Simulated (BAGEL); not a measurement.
**C3H2ClF (SMILES FC1(Cl)C=C1): RI-MP2/def2-SVP (density fitting with qzvpp-jkfit)**

Aim: the energy change on altering one bond length of C3H2ClF at RI-MP2/def2-SVP (density fitting with qzvpp-jkfit), from 2 runs. 

The calculation is run with BAGEL 1.2.2.

5 further runs of the same task are left out: 3 that didn't finish, 2 set aside as unsound or not needed. Runs told in other sessions of the task aren't counted.

### Step 1. Starting point

C3H2ClF: 7 atoms, total charge 0, spin state singlet. As SMILES, `FC1(Cl)C=C1`. The coordinates come from a GFN2-xTB relaxation.

Bond lengths: F1–C2 1.367 Å, C2–Cl3 1.768 Å, C2–C4 1.471 Å, C2–C5 1.471 Å, C4–C5 1.314 Å, C4–H6 1.062 Å, C5–H7 1.063 Å. Some angles: F1–C2–Cl3 108.8°, F1–C2–C4 120.1°, F1–C2–C5 120.1°, Cl3–C2–C4 122.6°, Cl3–C2–C5 122.6°, C4–C2–C5 53.0°, C2–C4–C5 63.5°, C2–C5–C4 63.5°, C2–C4–H6 146.0°, C5–C4–H6 150.5°.

### Step 2. The energy at RI-MP2/def2-SVP (density fitting with qzvpp-jkfit)

calc.json

```json
{ "bagel": [

{
  "title": "molecule",
  "basis": "svp",
  "df_basis": "qzvpp-jkfit",
  "angstrom": "true",
  "geometry": [
    { "atom": "F", "xyz": [   -0.397780,   -1.782630,    0.122830 ] },
    { "atom": "C", "xyz": [    0.191400,   -0.556210,    0.254870 ] },
    { "atom": "Cl", "xyz": [    1.625950,   -0.719060,    1.274930 ] },
    { "atom": "C", "xyz": [   -0.629560,    0.664080,    0.230480 ] },
    { "atom": "C", "xyz": [    0.101430,    0.427680,   -0.835110 ] },
    { "atom": "H", "xyz": [   -1.326680,    1.267200,    0.758710 ] },
    { "atom": "H", "xyz": [    0.435240,    0.698940,   -1.806710 ] }
  ]
},
{
  "title": "hf"
},
{
  "title": "mp2",
  "ncore": 9
}

]}
```

The run is started by

```sh
$ BAGEL_NUM_THREADS=1 BAGEL calc.json > calc.out
```

Output:

```text
* using 1 threads per process

  ===============================================================
  ===============================================================

  *** Geometry ***

  { "atom" : "F", "xyz" : [     -0.751695,     -3.368682,      0.232115 ] },
  { "atom" : "C", "xyz" : [      0.361694,     -1.051085,      0.481634 ] },
  { "atom" : "Cl", "xyz" : [      3.072600,     -1.358826,      2.409269 ] },
  { "atom" : "C", "xyz" : [     -1.189696,      1.254929,      0.435544 ] },
  { "atom" : "C", "xyz" : [      0.191675,      0.808198,     -1.578129 ] },
  { "atom" : "H", "xyz" : [     -2.507062,      2.394661,      1.433754 ] },
  { "atom" : "H", "xyz" : [      0.822484,      1.320805,     -3.414187 ] },

  Number of auxiliary basis functions:      466

  Since a DF basis is specified, we compute 2- and 3-index integrals:
    o Being stored without compression. Storage requirement is 0.026 GB

  Number of basis functions:       84
  Number of electrons      :       46

    * METHOD: MOLECULE                             0.21

  *** RHF ***

  === Nuclear Repulsion ===
   204.1053523775

      * DIIS with orbital gradients will be used.

  === RHF iteration (svp) ===
      0       -673.14911767          0.01484154           0.06
      1       -673.25445188          0.00800752           0.06
      2       -673.28508580          0.00164869           0.06
      3       -673.28692057          0.00046292           0.06
      4       -673.28705089          0.00008393           0.06
      5       -673.28706101          0.00002665           0.06
      6       -673.28706185          0.00000929           0.06
      7       -673.28706194          0.00000278           0.06
      8       -673.28706195          0.00000094           0.06
      9       -673.28706195          0.00000044           0.06
     10       -673.28706195          0.00000019           0.06
     11       -673.28706195          0.00000006           0.06
     12       -673.28706195          0.00000003           0.06
     13       -673.28706195          0.00000001           0.06
     14       -673.28706195          0.00000000           0.06
    * SCF iteration converged.

    * Permanent dipole moment:
           (    0.360144,    -1.076110,     0.485885) a.u.

    * METHOD: HF                                   1.01

  *** RHF ***

  === Nuclear Repulsion ===
   204.1053523775

      * DIIS with orbital gradients will be used.

  === RHF iteration (svp) ===
      0       -673.28706195          0.00000000           0.06
    * SCF iteration converged.

    * Permanent dipole moment:
           (    0.360144,    -1.076111,     0.485885) a.u.

  === DF-MP2 calculation ===

    * freezing 9 orbitals
    * 3-index integral transformation done
    * assembly done

      MP2 correlation energy:   -0.7057823657      0.04

      MP2 total energy:       -673.9928443144

    * METHOD: MP2                                  0.17

  ===============================================================
```

Wall time 1.5 s (1 thread of Arm Neoverse V1, shared host); peak memory 0.12 GiB.

### Step 3. The distorted shape, same level

mp2.json

```json
{ "bagel" : [

{
  "title" : "molecule",
  "basis" : "svp",
  "df_basis" : "qzvpp-jkfit",
  "angstrom" : true,
  "geometry" : [
    { "atom" : "F", "xyz" : [   -0.798347,   -2.108138,    1.288736 ] },
    { "atom" : "C", "xyz" : [   -0.209167,   -0.881718,    1.420776 ] },
    { "atom" : "Cl", "xyz" : [    1.225383,   -1.044568,    2.440836 ] },
    { "atom" : "C", "xyz" : [   -1.030127,    0.338572,    1.396386 ] },
    { "atom" : "C", "xyz" : [   -0.299137,    0.102172,    0.330796 ] },
    { "atom" : "H", "xyz" : [   -1.727247,    0.941692,    1.924616 ] },
    { "atom" : "H", "xyz" : [    0.435240,    0.698940,   -1.806710 ] }
  ]
},
{
  "title" : "hf"
},
{
  "title" : "mp2",
  "ncore" : 9
}

]}
```

The run is started by

```sh
$ BAGEL_NUM_THREADS=1 BAGEL mp2.json > mp2.out
```

Output:

```text
* using 1 threads per process

  ===============================================================
  ===============================================================

  *** Geometry ***

  { "atom" : "F", "xyz" : [     -1.508657,     -3.983803,      2.435358 ] },
  { "atom" : "C", "xyz" : [     -0.395268,     -1.666206,      2.684878 ] },
  { "atom" : "Cl", "xyz" : [      2.315638,     -1.973947,      4.612512 ] },
  { "atom" : "C", "xyz" : [     -1.946658,      0.639808,      2.638787 ] },
  { "atom" : "C", "xyz" : [     -0.565287,      0.193077,      0.625114 ] },
  { "atom" : "H", "xyz" : [     -3.264024,      1.779540,      3.636997 ] },
  { "atom" : "H", "xyz" : [      0.822484,      1.320805,     -3.414187 ] },

  Number of auxiliary basis functions:      466

  Since a DF basis is specified, we compute 2- and 3-index integrals:
    o Being stored without compression. Storage requirement is 0.026 GB

  Number of basis functions:       84
  Number of electrons      :       46

    * METHOD: MOLECULE                             0.21

  *** RHF ***

  === Nuclear Repulsion ===
   200.5643336578

      * DIIS with orbital gradients will be used.

  === RHF iteration (svp) ===
      0       -672.89704080          0.01509390           0.06
      1       -673.01996113          0.00880388           0.06
      2       -673.06183553          0.00152597           0.06
      3       -673.06472464          0.00054816           0.06
      4       -673.06500101          0.00023303           0.06
      5       -673.06507746          0.00008812           0.06
      6       -673.06508876          0.00004590           0.06
      7       -673.06509146          0.00001498           0.06
      8       -673.06509184          0.00000675           0.06
      9       -673.06509191          0.00000327           0.06
     10       -673.06509192          0.00000152           0.06
     11       -673.06509192          0.00000062           0.06
     12       -673.06509192          0.00000031           0.06
     13       -673.06509192          0.00000014           0.06
     14       -673.06509192          0.00000006           0.06
     15       -673.06509192          0.00000003           0.06
     16       -673.06509192          0.00000002           0.06
     17       -673.06509192          0.00000001           0.06
    * SCF iteration converged.

    * Permanent dipole moment:
           (    0.351713,    -0.968985,     0.252665) a.u.

    * METHOD: HF                                   1.20

  *** RHF ***

  === Nuclear Repulsion ===
   200.5643336578

      * DIIS with orbital gradients will be used.

  === RHF iteration (svp) ===
      0       -673.06509192          0.00000001           0.06
    * SCF iteration converged.

    * Permanent dipole moment:
           (    0.351713,    -0.968986,     0.252665) a.u.

  === DF-MP2 calculation ===

    * freezing 9 orbitals
    * 3-index integral transformation done
    * assembly done

      MP2 correlation energy:   -0.7456432167      0.04

      MP2 total energy:       -673.8107351378

    * METHOD: MP2                                  0.17

  ===============================================================
```

Run time: 1.7 s. Hardware: 1 thread of Arm Neoverse V1, shared host; peak memory 0.12 GiB.

### Step 4. What came out

Level: RI-MP2/def2-SVP (density fitting with qzvpp-jkfit), 9 core orbitals frozen.

```
                                                         quantity          value
                                        first shape: total energy  -673.99284 Eh
         first shape: correlation energy (9 core orbitals frozen)     -705.8 mEh
                                    distorted shape: total energy  -673.81074 Eh
     distorted shape: correlation energy (9 core orbitals frozen)     -745.6 mEh
energy change with the C5–H7 bond stretched from 1.063 to 2.338 Å       4.955 eV
```

In words: One bond (distorted shape) is far stretched, which a spin-restricted single reference describes badly; perturbation theory on it can break down and give far too much correlation. With the C5–H7 bond stretched from 1.063 to 2.338 Å the energy rises by 4.96 eV (478 kJ/mol). The first shape isn't relaxed at this level, so the change isn't measured from a minimum. A restricted reference can't describe the breaking bond well at this length.
